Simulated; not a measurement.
Input for the program: R-B3LYP/def2-TZVPPD on H2O (SMILES O) with ghost functions. Files ending in .json are basis or fitting sets from the Basis Set Exchange.

Input:
```yaml
crystal:
  periodic: [false, false, false]
  atoms:
    - {symbol: O, position_ang: [-0.08341499, -0.07770817, -0.10327484]}
    - {symbol: H, position_ang: [0.70905031, -0.23245263, -0.62766798]}
    - {symbol: H, position_ang: [-0.82821435, -0.23088250, -0.69383275]}
basis:
  gaussian:
    orbitals: def2-TZVPPD.json
    ghost_atoms:
      - {symbol: C, position_ang: [-0.21763107, -0.26152647, 2.97426169]}
      - {symbol: N, position_ang: [-0.26656735, -0.34829634, 4.11699765]}
      - {symbol: H, position_ang: [-0.17157858, -0.18329102, 1.90091227]}
hamiltonian:
  xc: {name: B3LYP}
scf: {lower_state_search: off}
```

The head of its log:

```
WARN dft: RAYON_NUM_THREADS=1 ignored (pool sized by the plan → 1); use --threads N
Functional definition: B3LYP
these checks for a lower state are left out or cut short: stability, starts, cluster_reference, orbital_swaps, neighbouring_geometries, increment
integrals: 0.04 GiB planned
687 factors; their error is unknown
mean field: 0.47 GiB planned
mean field evaluation 1: about -2076.1278 eV, gradient 5.5e1 eV
mean field evaluation 2: about -2063.9230 eV, gradient 9.7e1 eV
```

**Question.** What total energy does the run end on?

**Answer.** -76.4695 hartree.
